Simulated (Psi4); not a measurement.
# MN15/def2-SVP (sweep point 8) run of C2H6S (ethanethiol), part 2 of 2

Psi4 1.11.

### 3 The doublet cation

c2h6s.in

```
memory 1600 MB

molecule m {
  1 2
  C     -1.28701687     0.66627964    -1.10006627
  C      1.20851765    -0.41933023    -0.21724292
  S      1.01886474    -2.13949123     2.73904463
  H     -2.71168140    -0.81343261    -1.28316183
  H     -1.06625907     1.59576033    -2.93359194
  H     -1.99974598     2.06838083     0.23731181
  H      1.91837437    -1.81498746    -1.56354050
  H      2.65313768     1.04396030    -0.05355484
  H      0.26580888    -0.18717737     4.17480185
  units bohr
  symmetry c1
}

set reference uks
set puream true
set scf_type pk
set dft_radial_points 250
set dft_spherical_points 1202
set maxiter 100

e, wfn = energy("mn15/def2-SVP", return_wfn=True)
```

Command:

```
$ psi4 -n 1 c2h6s.in c2h6s.out
```

c2h6s.out:

```text
Psi4 1.11 release

   => Loading Basis Set <=

    Name: DEF2-SVP
    Role: ORBITAL
    Keyword: BASIS

         ---------------------------------------------------------
                                   SCF
                              UKS Reference
                        1 Threads,   1525 MiB Core
         ---------------------------------------------------------

  ==> Geometry <==

    Molecular point group: c1
    Full point group: C1

    Geometry (in Bohr), charge = 1, multiplicity = 2:

       Center              X                  Y                   Z               Mass
    ------------   -----------------  -----------------  -----------------  -----------------
         C           -1.781792517166     1.690695353703    -2.234111236421    12.000000000000
         C            0.713742002834     0.605085483703    -1.351287886421    12.000000000000
         S            0.524089092834    -1.115075516297     1.604999663579    31.972071174400
         H           -3.206457047166     0.210983103703    -2.417206796421     1.007825032230
         H           -1.561034717166     2.620176043703    -4.067636906421     1.007825032230
         H           -2.494521627166     3.092796543703    -0.896733156421     1.007825032230
         H            1.423598722834    -0.790571746297    -2.697585466421     1.007825032230
         H            2.158362032834     2.068376013703    -1.187599806421     1.007825032230
         H           -0.228966767166     0.837238343703     3.040756883579     1.007825032230

  Running in c1 symmetry.

  Rotational constants: A =      0.97356  B =      0.17757  C =      0.16291 [cm^-1]
  Rotational constants: A =  29186.45196  B =   5323.41064  C =   4883.98921 [MHz]
  Nuclear repulsion =  107.631681090954430

  Charge       = 1
  Multiplicity = 2
  Electrons    = 33
  Nalpha       = 17
  Nbeta        = 16

  ==> Algorithm <==

  SCF Algorithm Type is PK.
  DIIS enabled.
  MOM disabled.
  Fractional occupation disabled.
  Guess Type is SAD.
  Energy threshold   = 1.00e-06
  Density threshold  = 1.00e-06
  Integral threshold = 1.00e-12

  ==> Primary Basis <==

  Basis Set: DEF2-SVP
    Blend: DEF2-SVP
    Number of shells: 38
    Number of basis functions: 76
    Number of Cartesian functions: 79
    Spherical Harmonics?: true
    Max angular momentum: 2

  ==> DFT Potential <==

   => LibXC <=

    Version 7.1.2

   => Composite Functional: MN15 <=

   MN15 Hybrid Meta-GGA Exchange-Correlation Functional

    Deriv               =              1
    GGA                 =           TRUE
    Meta                =           TRUE

    Exchange Hybrid     =           TRUE
    MP2 Hybrid          =          FALSE

   => Exchange Functionals <=

    1.0000   XC_HYB_MGGA_X_MN15

   => Exact (HF) Exchange <=

    0.4400               HF

   => Correlation Functionals <=

    1.0000   XC_MGGA_C_MN15

   => LibXC Density Thresholds  <==

    XC_MGGA_C_MN15:  1.00E-15
    XC_HYB_MGGA_X_MN15:  1.00E-15

   => Molecular Quadrature <=

    Radial Scheme          =       TREUTLER
    Pruning Scheme         =           NONE
    Nuclear Scheme         =       TREUTLER

    Blocking Scheme        =         OCTREE
    BS radius alpha        =              1
    Pruning alpha          =              1
    Radial Points          =            250
    Spherical Points       =           1202
    Total Points           =        2516228
    Total Blocks           =          16152
    Max Points             =            256
    Max Functions          =             75
    Weights Tolerance      =       1.00E-15

  ==> Integral Setup <==

  Using in-core PK algorithm.
   Calculation information:
      Number of atoms:                   9
      Number of AO shells:              38
      Number of primitives:             72
      Number of atomic orbitals:        79
      Number of basis functions:        76

      Integral cutoff                 1.00e-12
      Number of threads:                 1

  Performing in-core PK
  Using 8564402 doubles for integral storage.
  We computed 267242 shell quartets total.
  Whereas there are 274911 unique shell quartets.

  ==> DiskJK: Disk-Based J/K Matrices <==

    J tasked:                  Yes
    K tasked:                  Yes
    wK tasked:                  No
    Memory [MiB]:              254
    Schwarz Cutoff:          1E-12

  Cached 7.1% of DFT collocation blocks in 0.852 [GiB].

  Minimum eigenvalue in the overlap matrix is 3.8660231966E-03.
  Reciprocal condition number of the overlap matrix is 6.6637721556E-04.
    Using symmetric orthogonalization.

  ==> Pre-Iterations <==

  SCF Guess: Superposition of Atomic Densities via on-the-fly atomic UHF (no occupation information).

   -------------------------
    Irrep   Nso     Nmo
   -------------------------
     A         76      76
   -------------------------
    Total      76      76
   -------------------------

  ==> Iterations <==

                        Total Energy        Delta E     RMS |[F,P]|

   @UKS iter SAD:  -477.19171892926715   -4.77192e+02   0.00000e+00
   @UKS iter   1:  -477.03861352241677    1.53105e-01   7.46943e-03 DIIS/ADIIS
   @UKS iter   2:  -476.85408650609503    1.84527e-01   1.01419e-02 DIIS/ADIIS
   @UKS iter   3:  -477.21470443898698   -3.60618e-01   1.15358e-03 DIIS/ADIIS
   @UKS iter   4:  -477.21904701982271   -4.34258e-03   3.86816e-04 DIIS/ADIIS
   @UKS iter   5:  -477.21964088221938   -5.93862e-04   1.38790e-04 DIIS/ADIIS
   @UKS iter   6:  -477.21974566357960   -1.04781e-04   4.30710e-05 DIIS
   @UKS iter   7:  -477.21976796813453   -2.23046e-05   1.64184e-05 DIIS
   @UKS iter   8:  -477.21977183902311   -3.87089e-06   4.60899e-06 DIIS
   @UKS iter   9:  -477.21977203697480   -1.97952e-07   1.09032e-06 DIIS
   @UKS iter  10:  -477.21977204926742   -1.22926e-08   4.25355e-07 DIIS
  Energy and wave function converged.

  ==> Post-Iterations <==

   Electrons on quadrature grid:
      Nalpha   =   16.9999999943 ; deviation = -5.733e-09
      Nbeta    =   15.9999999934 ; deviation = -6.602e-09
      Ntotal   =   32.9999999877 ; deviation = -1.234e-08

   @Spin Contamination Metric:   3.100214338E-03
   @S^2 Expected:                7.500000000E-01
   @S^2 Observed:                7.531002143E-01
   @S   Expected:                5.000000000E-01
   @S   Observed:                5.000000000E-01

    Orbital Energies [Eh]
    ---------------------

    Alpha Occupied:

       1A    -88.120305     2A    -10.320643     3A    -10.252571
       4A     -8.055375     5A     -6.251874     6A     -6.245563
       7A     -6.239365     8A     -1.121734     9A     -0.990485
      10A     -0.873100    11A     -0.761406    12A     -0.712222
      13A     -0.698999    14A     -0.653120    15A     -0.610019
      16A     -0.604526    17A     -0.591295

    Alpha Virtual:

      18A     -0.186898    19A     -0.143945    20A     -0.062716
      21A     -0.035383    22A     -0.018740    23A      0.011788
      24A      0.017347    25A      0.024150    26A      0.121952
      27A      0.187297    28A      0.212239    29A      0.215905
      30A      0.265722    31A      0.280316    32A      0.308422
      33A      0.344992    34A      0.377500    35A      0.413175
      36A      0.464280    37A      0.472790    38A      0.497304
      39A      0.515787    40A      0.536964    41A      0.539813
      42A      0.550203    43A      0.559437    44A      0.580565
      45A      0.599080    46A      0.756073    47A      0.792117
      48A      0.853441    49A      0.975008    50A      1.033649
      51A      1.166003    52A      1.296599    53A      1.336532
      54A      1.355704    55A      1.373672    56A      1.531599
      57A      1.542694    58A      1.578772    59A      1.607250
      60A      1.612134    61A      1.646641    62A      1.681897
      63A      1.717207    64A      1.854478    65A      1.951483
      66A      1.973255    67A      2.016892    68A      2.130392
      69A      2.196040    70A      2.272259    71A      2.314899
      72A      2.491839    73A      2.573584    74A      2.671090
      75A      2.714297    76A      2.756388

    Beta Occupied:

       1A    -88.115770     2A    -10.320451     3A    -10.252017
       4A     -8.051461     5A     -6.243437     6A     -6.243100
       7A     -6.237229     8A     -1.097661     9A     -0.975607
      10A     -0.867233    11A     -0.750692    12A     -0.704426
      13A     -0.682303    14A     -0.638445    15A     -0.604138
      16A     -0.597932

    Beta Virtual:

      17A     -0.407261    18A     -0.185631    19A     -0.136222
      20A     -0.060930    21A     -0.033352    22A     -0.017730
      23A      0.012044    24A      0.018929    25A      0.031325
      26A      0.140416    27A      0.198124    28A      0.213402
      29A      0.230488    30A      0.281909    31A      0.289546
      32A      0.317997    33A      0.376985    34A      0.418592
      35A      0.438701    36A      0.469724    37A      0.479005
      38A      0.502650    39A      0.525500    40A      0.535660
      41A      0.544039    42A      0.551504    43A      0.564129
      44A      0.579825    45A      0.628482    46A      0.761225
      47A      0.794461    48A      0.880641    49A      0.980932
      50A      1.033539    51A      1.165316    52A      1.292480
      53A      1.321343    54A      1.349414    55A      1.372284
      56A      1.531954    57A      1.542526    58A      1.570766
      59A      1.605806    60A      1.612768    61A      1.643812
      62A      1.681681    63A      1.714048    64A      1.850178
      65A      1.903269    66A      1.968945    67A      2.009407
      68A      2.129637    69A      2.197016    70A      2.274068
      71A      2.315143    72A      2.489370    73A      2.576313
      74A      2.670611    75A      2.712410    76A      2.753643

    Final Occupation by Irrep:
              A
    DOCC [    16 ]
    SOCC [     1 ]
    NA   [    17 ]
    NB   [    16 ]

  @UKS Final Energy:  -477.21977204926742

   => Energetics <=

    Nuclear Repulsion Energy =            107.6316810909544301
    One-Electron Energy =                -860.1854051920729489
    Two-Electron Energy =                 297.1362175698540682
    DFT Exchange-Correlation Energy =     -21.8022655180029439
    Empirical Dispersion Energy =           0.0000000000000000
    VV10 Nonlocal Energy =                  0.0000000000000000
    Total Energy =                       -477.2197720492674193

  UHF NO Occupations:
  HONO-2 :   15  A 1.9994949
  HONO-1 :   16  A 1.9993458
  HONO-0 :   17  A 1.0000000
  LUNO+0 :   18  A 0.0006542
  LUNO+1 :   19  A 0.0005051
  LUNO+2 :   20  A 0.0002089
  LUNO+3 :   21  A 0.0001470

Computation Completed

Properties will be evaluated at   0.000000,   0.000000,   0.000000 [a0]

Properties computed using the SCF density matrix

 Multipole Moments:

 ------------------------------------------------------------------------------------
     Multipole            Electronic (a.u.)      Nuclear  (a.u.)        Total (a.u.)
 ------------------------------------------------------------------------------------

 L = 1.  Multiply by 2.5417464519 to convert [e a0] to [Debye]
 Dipole X            :          2.0916300           -1.9318970            0.1597330
 Dipole Y            :         -3.6826018            3.9724751            0.2898733
 Dipole Z            :          4.4010009           -4.0584054            0.3425955
 Magnitude           :                                                    0.4763537

 ------------------------------------------------------------------------------------

	total time  =        191 seconds =       3.18 minutes

    Psi4 run time: 0:03:11.10
```

Run time: 3.2 min. Hardware: 1 thread of Intel Xeon Platinum 8488C (Sapphire Rapids), shared host; peak memory 1.4 GiB.

### 4 Summary of results

What follows sums up all 2 parts.

Level: MN15/def2-SVP (sweep point 8).

| quantity | value |
| --- | --- |
| singlet C2H6S: total energy | -477.56220 Eh |
| singlet C2H6S: dipole moment | 1.60 D |
| singlet C2H6S: HOMO energy | -7.30 eV |
| singlet C2H6S: LUMO energy | 1.91 eV |
| singlet C2H6S: HOMO–LUMO gap | 9.21 eV |
| doublet cation: total energy | -477.21977 Eh |
| doublet cation: HOMO energy (highest over α and β) | -16.09 eV |
| doublet cation: LUMO energy (lowest over α and β) | -11.08 eV |
| doublet cation: ⟨S²⟩ | 0.753 |
| vertical ionisation energy (to the doublet cation) | 9.318 eV |

**Reading.** The vertical ionisation energy comes to 9.32 eV (215 kcal/mol). −ε(HOMO) before ionisation, 7.30 eV, is 2.02 eV below this ionisation energy.
